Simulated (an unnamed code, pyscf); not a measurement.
`[NH3]` + `[NH]=[SiH2]` -> `[NH2][SiH2][NH2]`, an addition across a multiple bond or ene-type step on the singlet surface: H–N broken, N–Si, H–N formed. Structures and frequencies: ωB97X-D3(BJ)/def2-SVP in PySCF. Wave-function energies: unnamed code, frozen core, RHF or UHF references. In kcal/mol, from the separated reactants.

Cost: rough CPU time of the saddle's run relative to CCSD(T)/cc-pV(D+d)Z, from one job on a shared machine, with the HF step and its search for lower states.

```json
[
 {"level": "ωB97X-D3(BJ)/def2-TZVP", "barrier": "-17.15", "reaction energy": "-71.22", "cost": "–"},
 {"level": "PBE0-D3(BJ)/def2-TZVP", "barrier": "-19.17", "reaction energy": "-69.61", "cost": "–"},
 {"level": "CCSD(T)/cc-pV(D+d)Z", "barrier": "-9.39", "reaction energy": "-60.07", "cost": "1"},
 {"level": "CCSDT(Q)/cc-pV(D+d)Z", "barrier": "-9.20", "reaction energy": "-59.59", "cost": "200"},
 {"level": "CCSD(T)/cc-pV(T+d)Z", "barrier": "-13.37", "reaction energy": "-66.10", "cost": "11"},
 {"level": "CCSD(T)/cc-pV(Q+d)Z", "barrier": "-14.15", "reaction energy": "-67.16", "cost": "–"}
]
```

In cc-pV(D+d)Z, going from CCSD(T) to CCSDT(Q) shifts the barrier by +0.18 and the reaction energy by +0.48 kcal/mol. With HF in the quadruple-zeta basis and the correlation energy extrapolated as X⁻³ from X = 3, 4, CCSD(T) gives -14.95 and -67.98; adding the double-zeta shift gives ΔE‡ = -14.77 and ΔE = -67.51 kcal/mol, without core correlation, relativity or geometry relaxation at these levels. On the reactant side the descent ends in an adduct with a N–Si contact, 22.47 kcal/mol under the separated species and 5.32 kcal/mol under the saddle at ωB97X-D3(BJ)/def2-TZVP. At ωB97X-D3(BJ), PBE0-D3(BJ) the saddle lies under the separated reactants, which points to a path from their complex (located at ωB97X-D3(BJ) alone). What is counted as formed (N–Si) is already present as a longer contact in the reactant adduct; forming that adduct is a step of its own. HN=SiH₂ lies 18.15 kcal/mol over its isomer H₂N–SiH: [singlet] (electronic energy, ωB97M-D3(BJ)). One saddle was located; it need not be the lowest between these sides.
